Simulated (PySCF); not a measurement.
**doublet C2H7N+: levels of theory compared**

Aim: a comparison of 6 runs (UB3LYP/cc-pVDZ, UBLYP/cc-pVDZ, UM06-L/cc-pVDZ, UPBE/cc-pVDZ, UTPSS/cc-pVDZ, UCCSD(T)/cc-pVDZ) of doublet C2H7N+. Input form: a Python script.

The calculation is run with PySCF 2.14.0.

3 further runs of the same task are left out: 3 set aside as unsound or not needed.

## 1. The molecule

C2H7N+ has 10 atoms, charge +1, and is taken as a doublet. SMILES of the parent species: `CCN`. The coordinates come from a PBE0-D4/def2-TZVP relaxation. This is one conformer, not always the lowest. That shape belongs to the parent species and isn't relaxed for this state.

Bond lengths: C1–C2 1.521 Å, C2–N3 1.454 Å, C1–H4 1.094 Å, C1–H5 1.094 Å, C1–H6 1.094 Å, C2–H7 1.095 Å, C2–H8 1.095 Å, N3–H9 1.013 Å, N3–H10 1.013 Å. Some angles: C1–C2–N3 115.8°, C1–C2–H7 109.6°, C1–C2–H8 109.6°, N3–C2–H7 107.7°, N3–C2–H8 107.7°, C2–C1–H4 111.5°, C2–C1–H5 110.9°, C2–C1–H6 110.9°, C2–N3–H9 110.3°, C2–N3–H10 110.3°.

## 2. The energy at UB3LYP/cc-pVDZ (run 1)

Input file start.xyz:

```xyz
10
C2H7N
C     -0.786000     0.493000    -0.521100
C      0.079100    -0.652700    -0.018000
N      1.196800    -0.274900     0.831400
H     -1.603400     0.130900    -1.151600
H     -0.194800     1.198600    -1.112400
H     -1.227000     1.045500     0.313900
H      0.480900    -1.211500    -0.869300
H     -0.539300    -1.362800     0.540400
H      0.864200     0.221000     1.650200
H      1.812700     0.361800     0.339500
```

Input file calc.py:

```python
from pyscf import gto, dft

system = gto.M(
    atom='start.xyz',
    charge=1,
    max_memory=1860,
    verbose=4,
    spin=1,
    basis='cc-pvdz',
)

mf = dft.UKS(system, xc='b3lyp')
mf.grids.level = 5
mf.conv_tol = 1e-10
mf.kernel()
if not mf.converged:
    mf = mf.newton().run(mf.mo_coeff, mf.mo_occ)

etot = mf.e_tot
print('E(%s) = %.9f' % ('B3LYP', etot))
```

Launch:

```sh
$ OMP_NUM_THREADS=1 python calc.py
```

What it wrote:

```text
PySCF version 2.14.0

[... 108 lines left out ...]
converged SCF energy = -134.837837658257  <S^2> = 0.75348244  2S+1 = 2.0034794
E(B3LYP) = -134.837837658
```

Wall time 31 s (1 thread of Arm Neoverse V1, shared host); peak memory 0.43 GiB.

## 3. The energy at UBLYP/cc-pVDZ (run 2)

Input file input.xyz:

```xyz
10
C2H7N
C     -0.786000     0.493000    -0.521100
C      0.079100    -0.652700    -0.018000
N      1.196800    -0.274900     0.831400
H     -1.603400     0.130900    -1.151600
H     -0.194800     1.198600    -1.112400
H     -1.227000     1.045500     0.313900
H      0.480900    -1.211500    -0.869300
H     -0.539300    -1.362800     0.540400
H      0.864200     0.221000     1.650200
H      1.812700     0.361800     0.339500
```

Input file calc.py:

```python
from pyscf import gto, dft

mol = gto.M(
    atom='input.xyz',
    basis='cc-pvdz',
    spin=1,
    max_memory=1860,
    charge=1,
    verbose=3,
)

ks = dft.UKS(mol)
ks.xc = 'blyp'
ks.conv_tol = 1e-10
ks.grids.level = 5
ks.kernel()
if not ks.converged:
    ks = ks.newton().run(ks.mo_coeff, ks.mo_occ)

etot = ks.e_tot
print('Final energy', etot)
```

Launch:

```sh
$ OMP_NUM_THREADS=1 python calc.py
```

What it wrote:

```text
converged SCF energy = -134.760625443985  <S^2> = 0.75210938  2S+1 = 2.0021083
Final energy -134.76062544398462
```

Run time: 29 s. Hardware: 1 thread of Arm Neoverse V1, shared host; peak memory 0.43 GiB.

Run 3 isn't shown in full; the table further down has it.

## 4. The energy at UPBE/cc-pVDZ (run 4)

Input file run.py:

```python
from pyscf import gto, dft

mol = gto.M(
    atom='''
C     -1.485325     0.931635    -0.984736
C      0.149477    -1.233424    -0.034015
N      2.261624    -0.519486     1.571118
H     -3.029987     0.247365    -2.176209
H     -0.368119     2.265026    -2.102131
H     -2.318694     1.975709     0.593185
H      0.908769    -2.289403    -1.642739
H     -1.019129    -2.575319     1.021208
H      1.633101     0.417629     3.118426
H      3.425507     0.683703     0.641562
''',
    verbose=3,
    max_memory=1860,
    unit='bohr',
    basis='cc-pvdz',
    charge=1,
    spin=1,
)

calc0 = dft.UKS(mol)
calc0.xc = 'pbe'
calc0.conv_tol = 1e-10
calc0.grids.level = 5
calc0.kernel()
if not calc0.converged:
    calc0 = calc0.newton().run(calc0.mo_coeff, calc0.mo_occ)

e_tot = calc0.e_tot
print(f'total energy: {e_tot:.8f} hartree')
```

Launch:

```sh
$ OMP_NUM_THREADS=1 python run.py
```

What it wrote:

```text
converged SCF energy = -134.651901320836  <S^2> = 0.75217449  2S+1 = 2.0021733
total energy: -134.65190132 hartree
```

Run time: 29 s. Hardware: 1 thread of Arm Neoverse V1, shared host; peak memory 0.41 GiB.

Run 5 isn't shown in full; the table further down has it.

## 5. A single-point energy at UCCSD(T)/cc-pVDZ (run 6)

start.xyz is that of step 2.

Input file calc.py:

```python
from pyscf import gto, cc

mol = gto.Mole()
mol.atom = 'start.xyz'
mol.spin = 1
mol.verbose = 3
mol.basis = 'cc-pvdz'
mol.charge = 1
mol.max_memory = 1860
mol.build()

myscf = mol.UHF()
myscf.conv_tol = 1e-10
myscf.kernel()
if not myscf.converged:
    myscf = myscf.newton().run(myscf.mo_coeff, myscf.mo_occ)

mycc = cc.CCSD(myscf, frozen=3)
mycc.kernel()
e_t = mycc.ccsd_t()
e_final = mycc.e_tot + e_t
print(f'total energy: {e_final:.8f} hartree')
```

Launch:

```sh
$ OMP_NUM_THREADS=1 python calc.py
```

What it wrote:

```text
converged SCF energy = -133.964301874261  <S^2> = 0.76077475  2S+1 = 2.0107459
E(UCCSD) = -134.4401681754953  E_corr = -0.4758663012345684
UCCSD(T) correction = -0.0126933551109535
total energy: -134.45286153 hartree
```

Wall time 96 s (1 thread of Arm Neoverse V1, shared host); peak memory 1.4 GiB.

## 6. The series

```csv
run,level,integration grid,frozen core orbitals,energy (Eh),HOMO energy (eV),LUMO energy (eV),⟨S²⟩,wall time
1,UB3LYP/cc-pVDZ,5,–,-134.837838,-15.49,-12.10,0.753,31 s
2,UBLYP/cc-pVDZ,5,–,-134.760625,-14.21,-12.88,0.752,29 s
3,UM06-L/cc-pVDZ,5,–,-134.819666,-14.48,-12.71,0.754,69 s
4,UPBE/cc-pVDZ,5,–,-134.651901,-14.27,-12.95,0.752,29 s
5,UTPSS/cc-pVDZ,5,–,-134.865434,-14.48,-12.69,0.753,71 s
6,UCCSD(T)/cc-pVDZ,–,3,-134.452862,-19.14,-5.99,0.761,96 s
```

## 7. Results

| quantity | value |
| --- | --- |
| run 6: total energy | -134.45286 Eh |
| run 6: HOMO energy (Hartree–Fock orbitals) (highest over α and β) | -19.14 eV |
| run 6: LUMO energy (Hartree–Fock orbitals) (lowest over α and β) | -5.99 eV |
| run 6: correlation energy (3 core orbitals frozen) | -488.6 mEh |
| run 6: (T) correction | -12.69 mEh |
| run 6: ⟨S²⟩ of the reference determinant | 0.761 |
| run 6: T1 diagnostic | 0.021 |

Totals of different functionals can't be ranked against each other. All runs together took 5.4 min, the longest 96 s.
